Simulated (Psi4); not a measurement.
# C2F2 (SMILES FC#CF) at B3LYP/cc-pVTZ

Aim: the vertical singlet–triplet gap of C2F2 at B3LYP/cc-pVTZ, from 2 runs. 

The results are computed with Psi4 1.11.

1 further run of the same task is left out (set aside as unsound or not needed).

## Step 1: The molecule

The species is C2F2 (4 atoms), meant as a singlet with charge 0. SMILES: `FC#CF`. The shape is that of a PBE0-D4/def2-TZVP optimisation.

Bond lengths: F1–C2 1.277 Å, C2–C3 1.184 Å, C3–F4 1.277 Å. Angles: F1–C2–C3 180.0°, C2–C3–F4 180.0°.

## Step 2: Energy and forces at B3LYP/cc-pVTZ

Input file c2f2.dat:

```
memory 1600 mb

molecule m {
  0 1
  F     -0.136400     0.128000     1.852800
  C     -0.033700     0.030200     0.583200
  C      0.061400    -0.060400    -0.593400
  F      0.164100    -0.158200    -1.863000
  symmetry c1
  no_reorient
  no_com
}

set {
  puream               true
  e_convergence        1e-09
  d_convergence        1e-08
  scf_type             pk
  dft_radial_points    99
  dft_spherical_points 590
}

e, wfn = gradient("b3lyp/cc-pVTZ", return_wfn=True)
oeprop(wfn, "MULLIKEN_CHARGES", "QUADRUPOLE", "LOWDIN_CHARGES")
print_variables()
```

On the command line:

```console
$ psi4 c2f2.dat c2f2.out -n 1
```

c2f2.out:

```text
[...]
  Running in c1 symmetry.
[...]
  Nuclear repulsion =   95.510996951943412
[...]
  Multiplicity = 1
[...]
  Nalpha       = 15
  Nbeta        = 15
[...]
    Number of basis functions: 120
[...]
   @RKS iter   1:  -275.72206335947186   -1.30429e-01   4.67452e-03 DIIS/ADIIS
[...]
   @RKS iter   9:  -275.85549025943487   -2.72848e-12   8.97391e-10 DIIS
[...]
    Orbital Energies [Eh]
    ---------------------
    Doubly Occupied:
       1A    -24.765155     2A    -24.765155     3A    -10.275674
       4A    -10.272856     5A     -1.304885     6A     -1.303577
       7A     -0.792759     8A     -0.652303     9A     -0.622577
      10A     -0.537224    11A     -0.537224    12A     -0.515922
      13A     -0.515922    14A     -0.291269    15A     -0.291269
[...]
  @RKS Final Energy:  -275.85549025943487
   => Energetics <=
    Nuclear Repulsion Energy =             95.5109969519434117
    One-Electron Energy =                -569.4400922637420308
    Two-Electron Energy =                 223.7128588440421595
    DFT Exchange-Correlation Energy =     -25.6392537916784278
    Empirical Dispersion Energy =           0.0000000000000000
    VV10 Nonlocal Energy =                  0.0000000000000000
    Total Energy =                       -275.8554902594348732
[...]
  -Total Gradient:
     Atom            X                  Y                   Z
    ------   -----------------  -----------------  -----------------
       1        0.000702695785    -0.000669482604    -0.008694874053
       2       -0.000726069825     0.000692428024     0.009001326552
       3        0.000726069825    -0.000692428024    -0.009001326554
       4       -0.000702695785     0.000669482605     0.008694874054
[...]
 Multipole Moments:
 ------------------------------------------------------------------------------------
     Multipole            Electronic (a.u.)      Nuclear  (a.u.)        Total (a.u.)
 ------------------------------------------------------------------------------------
 L = 1.  Multiply by 2.5417464519 to convert [e a0] to [Debye]
 Dipole X            :         -0.7851812            0.7851812           -0.0000000
 Dipole Y            :          0.8560459           -0.8560459            0.0000000
 Dipole Z            :          0.2891281           -0.2891281            0.0000000
 Magnitude           :                                                    0.0000000
 L = 2.  Multiply by 1.3450342976 to convert [e a0^2] to [Debye ang]
 Quadrupole XX       :        -16.6536437            1.5685468          -15.0850970
 Quadrupole XY       :          1.4983290           -1.4967625            0.0015666
[...]
  Mulliken Charges: (a.u.)
   Center  Symbol    Alpha    Beta     Spin     Total
       1     F     4.53879  4.53879  0.00000 -0.07758
       2     C     2.96121  2.96121  0.00000  0.07758
       3     C     2.96121  2.96121  0.00000  0.07758
       4     F     4.53879  4.53879  0.00000 -0.07758
   Total alpha = 15.00000, Total beta = 15.00000, Total charge = -0.00000
  Lowdin Charges: (a.u.)
   Center  Symbol    Alpha    Beta     Spin     Total
       1     F     4.32460  4.32460  0.00000  0.35080
       2     C     3.17540  3.17540  0.00000 -0.35080
[...]
```

Run time: 20 s. Hardware: 1 thread of Intel Xeon 6975P-C (Granite Rapids), shared host; peak memory 0.74 GiB.

## Step 3: The triplet: a single-point energy at UB3LYP/cc-pVTZ

Input file c2f2.in:

```
memory 1600 mb

molecule system {
  0 3
  F     -0.25775864     0.24188494     3.50128456
  C     -0.06368377     0.05706973     1.10208828
  C      0.11602918    -0.11413946    -1.12136348
  F      0.31010406    -0.29895467    -3.52055977
  units au
  symmetry c1
  no_reorient
  no_com
}

set reference uks
set puream true
set e_convergence 1e-09
set d_convergence 1e-08
set scf_type pk
set dft_radial_points 99
set dft_spherical_points 590
set maxiter 100

energy('b3lyp/cc-pVTZ')
```

On the command line:

```console
$ psi4 -i c2f2.in -o c2f2.out -n 1
```

c2f2.out:

```text
[...]
  Running in c1 symmetry.
[...]
  Nuclear repulsion =   95.510997052494560
[...]
  Multiplicity = 3
[...]
  Nalpha       = 16
  Nbeta        = 14
[...]
    Number of basis functions: 120
[...]
   @UKS iter   1:  -275.47833872685646    1.13296e-01   4.58323e-03 DIIS/ADIIS
[...]
   @UKS iter  12:  -275.62180229520908   -5.51381e-12   1.02130e-09 DIIS
[...]
   @S^2 Observed:                2.003137624E+00
[...]
    Orbital Energies [Eh]
    ---------------------
    Alpha Occupied:
       1A    -24.763426     2A    -24.763426     3A    -10.312470
       4A    -10.309610     5A     -1.314118     6A     -1.312594
       7A     -0.861664     8A     -0.668759     9A     -0.641383
      10A     -0.563090    11A     -0.546366    12A     -0.531284
      13A     -0.518747    14A     -0.352517    15A     -0.324847
      16A     -0.067880
    Alpha Virtual:
      17A      0.022037    18A      0.038430    19A      0.046188
      20A      0.222864    21A      0.238244    22A      0.250503
      23A      0.307535    24A      0.338623    25A      0.348292
[...]
  @UKS Final Energy:  -275.62180229520908
   => Energetics <=
    Nuclear Repulsion Energy =             95.5109970524945595
    One-Electron Energy =                -568.8930001741572369
    Two-Electron Energy =                 223.4114983476552254
    DFT Exchange-Correlation Energy =     -25.6512975212016165
    Empirical Dispersion Energy =           0.0000000000000000
    VV10 Nonlocal Energy =                  0.0000000000000000
    Total Energy =                       -275.6218022952090791
[...]
 Multipole Moments:
 ------------------------------------------------------------------------------------
     Multipole            Electronic (a.u.)      Nuclear  (a.u.)        Total (a.u.)
 ------------------------------------------------------------------------------------
 L = 1.  Multiply by 2.5417464519 to convert [e a0] to [Debye]
 Dipole X            :         -0.7851812            0.7851812            0.0000000
 Dipole Y            :          0.8560460           -0.8560460            0.0000000
 Dipole Z            :          0.2891281           -0.2891281            0.0000000
 Magnitude           :                                                    0.0000000
[...]
```

It took 18 s on 1 thread of Intel Xeon 6975P-C (Granite Rapids), shared host; peak memory 0.74 GiB.

## Step 4: What came out

Level: B3LYP/cc-pVTZ.

| quantity | value |
| --- | --- |
| singlet: total energy | -275.85549 Eh |
| singlet: dipole moment | 0.00 D |
| singlet: HOMO energy | -7.93 eV |
| singlet: LUMO energy | 0.78 eV |
| singlet: HOMO–LUMO gap | 8.71 eV |
| singlet: largest force on an atom | 0.466 eV/Å |
| triplet: total energy | -275.62180 Eh |
| triplet: dipole moment | 0.00 D |
| triplet: HOMO energy (highest over α and β) | -1.85 eV |
| triplet: ⟨S²⟩ | 2.003 |
| vertical energy of the triplet above the singlet | 6.359 eV |

In words: At this shape the triplet lies 6.36 eV (614 kJ/mol) above the singlet. The largest force (singlet) is 0.47 eV/Å: the shape isn't a stationary point for this species at this level.
